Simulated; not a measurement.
## Cl–Al–NH⁺, doublet: the ladder up to UCCSDT(Q)

Geometry: that of the Cl–Al–NH, singlet, kept fixed.

```xyz
4

Cl    0.0000   -0.1131    2.5502
Al    0.0000    0.0836    0.4934
N     0.0000   -0.2920   -1.1212
H     0.0001    0.3214   -1.9223
```

Basis cc-pVDZ. Only valence electrons are correlated (noble-gas cores frozen), which leaves 15 electrons in 44 orbitals. Prefix R: restricted or restricted open-shell reference; prefix U: unrestricted.

Full CI isn't at hand for all of this; UCCSDT(Q) serves as the reference, and is uncertain by about the last step of the cluster series. The frozen core follows each run's orbitals, which can shift R against U totals by a few meV.

For open shells CISD is restricted-active-space CI with the open shells as a complete middle space.

- UHF ⟨S²⟩: 0.761
- T1 diagnostic (RCCSD): 0.0192
- largest doubles amplitude (RCCSD): 0.036
- T1 diagnostic (UCCSD): 0.0169

```tsv
level	E − E(UCCSDT(Q)) (kcal/mol)	share of correlation (%)	wall time
RHF	218.98	0.00	–
UHF	216.64	1.07	–
RMP2	24.64	88.75	–
UMP2	24.68	88.73	–
CISD	26.40	87.95	6.5 s
RCCSD	6.52	97.02	–
UCCSD	6.47	97.04	–
RCCSD(T)	1.18	99.46	5.5 s
UCCSD(T)	1.17	99.47	5.5 s
BCCD(T)	1.18	99.46	6.5 s
RCCSDT	0.55	99.75	–
UCCSDT	0.53	99.76	–
RCCSDT(Q)	0.07	99.97	2.7 min
```

The correlation energy at UCCSDT(Q), counted from RHF, is -9.496 eV. That run took 2.4 min on 1 thread of Arm Neoverse V2, shared host.

Times hold each run's SCF and search for its determinant on a shared host, so for small cases they say little of a method's own cost; they ran on 1 thread of Arm Neoverse V2.
